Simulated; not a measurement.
# C4H5N: ladder of methods at one geometry in Python

A script is to give a ladder of methods at one geometry; the system is C4H5N.

Computed with an electronic-structure code through its Python package. The levels of theory stand in the script.

## 1. The structure

Bond lengths: N1–C2 1.160 Å, C2–C3 1.436 Å, C3–C4 1.509 Å, C3–C5 1.509 Å, C4–C5 1.501 Å, C3–H6 1.085 Å, C4–H7 1.085 Å, C4–H8 1.084 Å, C5–H9 1.085 Å, C5–H10 1.084 Å. Angles (14 of 19 angles, heavy atoms first): N1–C2–C3 180.0°, C2–C3–C4 119.3°, C2–C3–C5 119.3°, C4–C3–C5 59.7°, C3–C4–C5 60.2°, C3–C5–C4 60.2°, C2–C3–H6 114.6°, C4–C3–H6 116.6°, C5–C3–H6 116.6°, C3–C4–H7 118.9°, C3–C4–H8 117.8°, C5–C4–H7 117.9°, C5–C4–H8 118.0°, C3–C5–H9 118.9°.

The script holds or builds the structure itself.

## 2. The script

Input file run_methods.py:

```python
"""One geometry of C4H5N, method by method."""

from pathlib import Path

import dft as az
import numpy as np

GEOMETRY = """
N     2.79680   -0.38960   -0.10350
C     1.68860   -0.24030    0.20430
C     0.31630   -0.05540    0.58520
C    -0.77470   -0.64440   -0.27530
C    -0.56660    0.84210   -0.24710
H     0.14100   -0.05110    1.65620
H    -0.49900   -1.17780   -1.17900
H    -1.65070   -1.04560    0.22200
H    -0.15040    1.31250   -1.13190
H    -1.30140    1.44960    0.26920
"""

system = az.Crystal.molecule()
for line in GEOMETRY.strip().splitlines():
    symbol, *xyz = line.split()
    system = system.atom(symbol, [float(v) for v in xyz])

model = system.calculation().basis(gaussian="def2-SVP")

print("functional    E (Ha)        dipole (D)   HOMO (eV)  LUMO (eV)")
for name in ["hse06", "r2scan", "revpbe", "r2scan0"]:
    data = model.functional(name).forces().orbitals().run(threads=1, runs_dir="runs").report
    lines = Path(data["orbitals_path"]).read_text().splitlines()
    field_of = lambda key: [line.split("=")[1].strip() for line in lines if line.startswith(key)]
    orbitals = [(27.211386 * float(e), s, float(n)) for e, s, n in zip(field_of("Ene="), field_of("Spin="), field_of("Occup="))]
    homo = max(e for e, _, n in orbitals if n > 0.5)
    lumo = min(e for e, _, n in orbitals if n < 0.5)
    dipole = 4.803205 * np.linalg.norm(data["charge_distribution"]["dipole_moment_e_ang"])
    print(f"{name:10s} {data['free_energy_ev'] / 27.211386246:14.6f} {dipole:9.3f} {homo:11.3f} {lumo:10.3f}")
```

## 3. The calls as engine input

The package turns the script's settings into the engine's input (first run):

```yaml
crystal:
  periodic: [false, false, false]
  atoms:
    - { symbol: "N", position_ang: [2.7968, -0.3896, -0.1035] }
    - { symbol: C, position_ang: [1.6886, -0.2403, 0.2043] }
    - { symbol: C, position_ang: [0.3163, -0.0554, 0.5852] }
    - { symbol: C, position_ang: [-0.7747, -0.6444, -0.2753] }
    - { symbol: C, position_ang: [-0.5666, 0.8421, -0.2471] }
    - { symbol: H, position_ang: [0.141, -0.0511, 1.6562] }
    - { symbol: H, position_ang: [-0.499, -1.1778, -1.179] }
    - { symbol: H, position_ang: [-1.6507, -1.0456, 0.222] }
    - { symbol: H, position_ang: [-0.1504, 1.3125, -1.1319] }
    - { symbol: H, position_ang: [-1.3014, 1.4496, 0.2692] }
basis:
  gaussian:
    orbitals: def2-SVP
hamiltonian:
  xc: hse06
output:
  orbitals: {}
  forces: true
```

## 4. The run

Started as:

```bash
> python run_methods.py
```

The log of the run:

```text
functional    E (Ha)        dipole (D)   HOMO (eV)  LUMO (eV)
hse06         -209.720516     4.157      -8.163      0.312
r2scan        -209.851610     4.215      -7.540     -0.057
revpbe        -209.928391     4.017      -7.173     -0.250
r2scan0       -209.828367     4.272      -8.766      0.893
```

It took 15 s on 1 thread of Arm Neoverse V2, shared host; peak memory 0.26 GiB.

## 5. What changed from run to run

The engine's inputs for the other runs:

Run 2, against run 1:

```diff
@@ -18 +18 @@
-  xc: hse06
+  xc: r2scan
```

Run 3, against run 1:

```diff
@@ -18 +18 @@
-  xc: hse06
+  xc: revpbe
```

Run 4, against run 1:

```diff
@@ -18 +18 @@
-  xc: hse06
+  xc: r2scan0
```

Lines on the test bed's own set-up are left out of the output.

## 6. Run by run

The 4 runs, in the order started:

| run | functional | energy (eV) | SCF cycles | CPU time (s) |
| --- | --- | --- | --- | --- |
| 1 | hse06 | -5706.7860 | 17 | 3.2 |
| 2 | r2scan | -5710.3532 | 19 | 4.2 |
| 3 | revpbe | -5712.4425 | 19 | 2.3 |
| 4 | r2scan0 | -5709.7207 | 17 | 4.8 |

Totals hang on method, basis and potentials, so only like runs compare.

The fields below are those of run 1.

## 7. Orbitals and fields

Orbitals, density, ELF and potential are computed afterwards from the orbital file.

Frontier orbitals at HSE06/def2-SVP, with the share of their density that lies nearest to each atom:

| orbital | energy (eV) | lies on |
| --- | --- | --- |
| HOMO-1 | -8.55 | N1 30 %; C2, C4, C5 about 16 % each; H6 6 % |
| HOMO | -8.16 | N1 38 %; C2, C3 about 17 % each; C4, C5 about 9 % each |
| LUMO | 0.31 | N1 27 %; C2 24 %; H6 16 % |

ELF in a plane through or near 4 of the atoms.

Values, 10 rows by 14 columns:
```
0.00 0.00 0.00 0.00 0.00 0.00 0.00 0.00 0.00 0.00 0.00 0.00 0.00 0.00
0.00 0.00 0.00 0.00 0.00 0.00 0.00 0.00 0.01 0.01 0.00 0.00 0.00 0.00
0.00 0.00 0.00 0.01 0.01 0.00 0.02 0.10 0.14 0.40 0.07 0.00 0.00 0.00
0.00 0.00 0.28 0.43 0.36 0.17 0.14 0.65 0.75 0.91 0.36 0.00 0.00 0.00
0.00 0.09 0.80 0.83 0.82 0.61 0.39 0.58 0.38 0.66 0.06 0.00 0.00 0.00
0.00 0.20 0.91 0.50 0.79 0.34 0.47 0.59 0.78 0.39 0.02 0.00 0.00 0.00
0.00 0.03 0.64 0.73 0.66 0.51 0.26 0.63 0.39 0.83 0.16 0.00 0.00 0.00
0.00 0.00 0.03 0.13 0.14 0.02 0.07 0.39 0.52 0.81 0.28 0.00 0.00 0.00
0.00 0.00 0.00 0.00 0.00 0.00 0.00 0.02 0.03 0.06 0.00 0.00 0.00 0.00
0.00 0.00 0.00 0.00 0.00 0.00 0.00 0.00 0.00 0.00 0.00 0.00 0.00 0.00
```
The map spans 10.8 Å across and 7.7 Å up, centred on the molecule. Atoms in the plane (x, y in Å): N1 (-2.8, 0.0), C2 (-1.7, 0.0), C4 (0.7, -0.8), C5 (0.7, 0.8).

On the surface of density 0.002 e/bohr³ the electrostatic potential runs from -1.82 V near N1 to 1.39 V near H6.

## 8. Summary of results

```
                                        quantity    value
                                   runs compared        4
HOMO-LUMO gap of the mean field (HSE06/def2-SVP)  8.48 eV
```

All 4 runs converged (17 to 19 cycles). The geometry is a force-field or estimated start, not a minimum of this method, and the basis set is short of its limit. A lower total doesn't mark the better method: functionals have no common bound, and MP2 and coupled cluster aren't variational. Levels such as HOMO and LUMO are orbital energies: with these approximate functionals they aren't the ionisation energy and electron affinity, and their gap isn't the fundamental gap. hse06 follows the composition of plane-wave codes, whose totals differ by tens of mHa, up to about 0.1 Ha, from the form usual in Gaussian-basis programs (wpbeh).
